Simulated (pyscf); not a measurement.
A first-order saddle from PySCF, ωB97X-D3(BJ)/def2-SVP:

```xyz
10

O     -0.6337    -0.4473     1.5711
Cr    -1.6555    -0.7883     0.4723
O     -1.9477    -2.2914     0.4240
O     -2.9244     0.2408     0.3435
C      0.0815     0.7436    -1.2874
O     -1.1721     0.0865    -1.1467
H      0.8879    -0.0038    -1.3419
H      0.0639     1.3198    -2.2253
H      0.2769     1.4225    -0.4406
H     -2.2058     0.5982    -0.5843
```

Surface: singlet, charge 0. Lowest wavenumbers (cm⁻¹): 1816i, 100, 130, 140, 213.

Task: Which two sides does it connect, and which bonds change?

Result: O=Cr(=O)=O + H₃C–OH <-> H₃C–O–Cr(=O)(=O)–OH, an addition across a multiple bond or ene-type step read from left to right: H–O broken and Cr–O, H–O formed. At ωB97M-D3(BJ)/def2-TZVP it lies -0.76 eV from the left side and +1.91 eV from the right (each side as separated species at their lowest minima found). On the reactant side the descent ends in an adduct with a Cr–O contact, 2.04 eV under the separated species and 1.20 eV under the saddle at ωB97X-D3(BJ)/def2-TZVP. At ωB97M-D3(BJ) the saddle lies under the separated reactants, which points to a path from their complex (located at ωB97X-D3(BJ) alone). What is counted as formed (Cr–O) is already present as a longer contact in the reactant adduct; forming that adduct is a step of its own. This is the saddle that the search found; another between the same sides may lie lower.
